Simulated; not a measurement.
Species: silicon atom, Si, charge 0, multiplicity 3.

Quantity: electron affinity (to the quartet state of charge -1; a negative value means that the extra electron is unbound and the number depends on the basis; each state is the SCF solution reached for its spin), in eV. Valence correlation only, unless marked. Open shells are spin-unrestricted. No spin-orbit coupling. Non-relativistic. Anions need diffuse functions: aug- sets have them; def2-D sets add few. Basis-set limits of correlation are two-point, X^-3; Hartree-Fock from the larger set.

| level | program | electron affinity (eV) |
|---|---|---|
| B2PLYP/def2-TZVPD | unnamed code | (withheld) |
| SCS-MP2/def2-TZVPPD | unnamed code | 1.03 |
| CCSD/aug-cc-pV(T+d)Z | unnamed code | 1.33 |
| CCSD/def2-QZVPPD | unnamed code | 1.27 |
| CCSD(T)/CBS(aug-cc-pV(T+d)Z,aug-cc-pV(Q+d)Z) | unnamed code | 1.42 |

Q: Complete the blanks.

A: 
- B2PLYP/def2-TZVPD, electron affinity (eV): 1.04

The program is a first-principles code.
